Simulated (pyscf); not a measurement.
## Four-centre exchange: `[NH]=[Hf]([Cl])[Cl]` + `[ClH]` → `[NH]=[Hf]([Cl])[Cl]` + `[ClH]`

Gas phase, singlet surface, charge 0. Bonds broken: Hf2–Cl3, Cl6–H7. Bonds formed: Hf2–Cl6, Cl3–H7. Optimised with ωB97X-D3(BJ)/def2-SVP in PySCF.

Transition state (Å):

```xyz
7

N      0.5311     1.0325    -0.1609
Hf    -0.5599    -0.3916    -0.2803
Cl    -2.5822    -0.1656     1.2555
Cl    -0.8494    -1.2000    -2.4954
H      1.1565     1.8312    -0.1809
Cl    -0.1867    -2.0422     1.6283
H     -1.5285    -1.2279     1.7477
```

One imaginary mode, 541i cm⁻¹; descent along it reached the two sides named, in the forms told below.

```tsv
bond	change	reactant side (Å)	saddle	product side
Hf2–Cl3	breaks	2.419	2.549	2.7
Cl6–H7	breaks	1.306	1.574	2.471
Hf2–Cl6	forms	2.7	2.551	2.418
Cl3–H7	forms	2.459	1.575	1.306
```

Electronic energies relative to the separated reactants (kcal/mol):

```
level                   barrier  reaction energy  reverse barrier
----------------------  -------  ---------------  ---------------
ωB97X-D3(BJ)/def2-TZVP    -18.4              0.0            -18.4
PBE/def2-TZVP             -18.1              0.0            -18.1
r²SCAN/def2-TZVP          -18.9              0.0            -18.9
B3LYP-D3(BJ)/def2-TZVP    -16.0              0.0            -16.0
PBE0-D3(BJ)/def2-TZVP     -17.9              0.0            -17.9
M06-2X/def2-TZVP          -16.2              0.0            -16.2
ωB97M-D3(BJ)/def2-TZVP    -13.6              0.0            -13.6
HF/def2-TZVP                0.2              0.0              0.2
```

With ωB97M-D3(BJ)/def2-TZVP energies and thermal terms (ideal gas, 1 atm, RRHO with modes under 100 cm⁻¹ raised to 100, one conformer, R ln 2 for rigid chiral ones), in kcal/mol:

```csv
T (K),ΔH‡,ΔG‡,ΔH,ΔG
298,-15.2,-4.4,0.0,0.0
600,-15.0,6.6,0.0,0.0
900,-14.5,17.2,0.0,0.0
1200,-14.0,27.7,0.0,0.0
```

On the reactant side the descent ends in an adduct with a Cl–Hf contact, 21.9 kcal/mol under the separated species and 3.4 kcal/mol under the saddle at ωB97X-D3(BJ)/def2-TZVP. On the product side the descent ends in an adduct with a Cl–Hf contact, 21.9 kcal/mol under the separated species and 3.5 kcal/mol under the saddle at ωB97X-D3(BJ)/def2-TZVP. At ωB97X-D3(BJ), PBE, r²SCAN, B3LYP-D3(BJ), PBE0-D3(BJ), M06-2X, ωB97M-D3(BJ) the saddle lies under the separated reactants, which points to a path from their complex (located at ωB97X-D3(BJ) alone). At ωB97X-D3(BJ), PBE, r²SCAN, B3LYP-D3(BJ), PBE0-D3(BJ), M06-2X, ωB97M-D3(BJ) the saddle lies under the separated products, which points to a path from their complex (located at ωB97X-D3(BJ) alone). What is counted as formed (Cl–Hf) is already present as a longer contact in the reactant adduct; forming that adduct is a step of its own. What is counted as broken (Cl–Hf) persists as a longer contact in the product adduct; parting that adduct is a step of its own. One saddle was located; it need not be the lowest between these sides. Elements past Kr carry the def2 core potentials, without spin-orbit coupling.
